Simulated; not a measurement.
Species: CF2, charge 0, multiplicity 1. 
Coordinates optimised at B3LYP-D3(BJ)/def2-TZVP:
```
C
F 1 1.3036
F 1 1.3036 2 104.75
```

Atomisation energy built up term by term with the program (kcal/mol; UHF references for open shells; valence terms freeze the core; atomic spin-orbit terms are left out). CBS marks a two-point X^-3 extrapolation of the correlation energy; Hartree-Fock from the larger set.

The Hartree-Fock reference is unstable (checked in the largest basis), which strains HF and MP2. 

```tsv
term	basis	kcal/mol
Hartree-Fock	aug-cc-pVQZ	?
CCSD correlation	CBS(aug-cc-pVTZ,aug-cc-pVQZ)	90.53
(T)	CBS(aug-cc-pVTZ,aug-cc-pVQZ)	?
CCSDT - CCSD(T)	cc-pVDZ	0.14
core correlation	cc-pwCVTZ	0.55
scalar relativity (X2C)	cc-pVTZ-DK against cc-pVTZ	-0.31
sum: De		?
```

### Question
Some entries are withheld; supply them.

### Answer

- Hartree-Fock, kcal/mol: 158.73
- (T), kcal/mol: 9.40
- sum: De, kcal/mol: 259.0
